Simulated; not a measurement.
Input file for the program: R-B3LYP/def2-TZVPPD on CH5N (SMILES CN) with ghost functions. Files ending in .json are basis or fitting sets from the Basis Set Exchange.

Input:
```yaml
crystal:
  periodic: [false, false, false]
  atoms:
    - {symbol: C, position_ang: [0.41789694, 0.39042539, 0.46302077]}
    - {symbol: N, position_ang: [-0.36244509, -0.81726267, 0.73830265]}
    - {symbol: H, position_ang: [1.42490951, 0.26215137, 0.86160730]}
    - {symbol: H, position_ang: [-0.03481555, 1.23311760, 0.98713314]}
    - {symbol: H, position_ang: [0.50299301, 0.64915419, -0.59933612]}
    - {symbol: H, position_ang: [0.06952974, -1.63557122, 0.32693966]}
    - {symbol: H, position_ang: [-1.29529510, -0.74310501, 0.35045212]}
basis:
  gaussian:
    orbitals: def2-TZVPPD.json
    ghost_atoms:
      - {symbol: C, position_ang: [1.16878456, 0.09359459, 4.28288106]}
      - {symbol: S, position_ang: [-0.63864542, -0.08870962, 4.12906316]}
      - {symbol: H, position_ang: [1.55685850, 0.81177001, 3.56262620]}
      - {symbol: H, position_ang: [1.36574608, 0.46475906, 5.28718116]}
      - {symbol: H, position_ang: [1.67155222, -0.86390123, 4.15979472]}
      - {symbol: H, position_ang: [-0.63209750, -0.58340233, 2.86780896]}
hamiltonian:
  xc: {name: B3LYP}
scf: {lower_state_search: off}
```

It printed:

```
WARN dft: RAYON_NUM_THREADS=1 ignored (pool sized by the plan → 1); use --threads N
Functional definition: B3LYP
these checks for a lower state are left out or cut short: stability, starts, cluster_reference, orbital_swaps, neighbouring_geometries, increment
integrals: 0.27 GiB planned
1327 factors; their error is unknown
mean field: 1.42 GiB planned
mean field evaluation 1: about -2601.9649 eV, gradient 6.1e1 eV
mean field evaluation 2: about -2590.6078 eV, gradient 9.1e1 eV
mean field evaluation 4: about -2609.6888 eV, gradient 5.2e0 eV
mean field evaluation 8: about -2609.7290 eV, gradient 3.9e-2 eV
mean field evaluation 16: about -2609.7290 eV, gradient 3.3e-6 eV
mean field -2609.72898066 eV, -95.9057711014 hartree, gradient 3.3e-6 eV, S^2 0.000000; 0 other end points of the search recorded, 0 dependent functions left out
reference -2609.72922535 eV, -95.9057800935 hartree; 9, 9 occupied and 306, 306 virtual orbitals, 1327 factors
Total energy: -2609.72922535 eV, -95.9057800935 hartree
Checks for a lower state left out: stability, starts, cluster_reference, orbital_swaps, neighbouring_geometries, increment
```

Self-consistency was reached.

Cost: very roughly 4 core-seconds.
